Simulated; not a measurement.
Input file for the program: R-CCSD(T)/aug-cc-pV(D+d)Z on H2S (SMILES S) with ghost functions, monomers drawn apart or pushed together. Files ending in .json are basis or fitting sets from the Basis Set Exchange.

Input:
```yaml
crystal:
  periodic: [false, false, false]
  atoms:
    - {symbol: S, position_ang: [0.78769155, 0.31991481, 2.53928518]}
    - {symbol: H, position_ang: [-0.04086562, 1.16246930, 3.18423907]}
    - {symbol: H, position_ang: [1.55185780, 1.32593213, 2.07415126]}
basis:
  gaussian:
    orbitals: aug-cc-pV_D+d_Z.json
    ghost_atoms:
      - {symbol: B, position_ang: [-0.44935254, -0.32521441, 0.66950254]}
      - {symbol: H, position_ang: [0.40567798, -0.88714144, 0.03847326]}
      - {symbol: H, position_ang: [-1.24783784, -1.05692590, 1.19111274]}
      - {symbol: H, position_ang: [-0.87943141, 0.69035951, 0.20214063]}
magnetization: {spin_polarized: false}
correlation: {method: ccsd_t, electrons: outside_noble_gas}
scf: {lower_state_search: off}
```

Q: Predict the final total energy.

A: -398.8903 hartree (reference determinant -398.7027, T1 diagnostic 0.010).

Q: How many basis functions does it have, and what does it roughly cost on one machine?

A: 100 functions; around 5 core-seconds (rough).
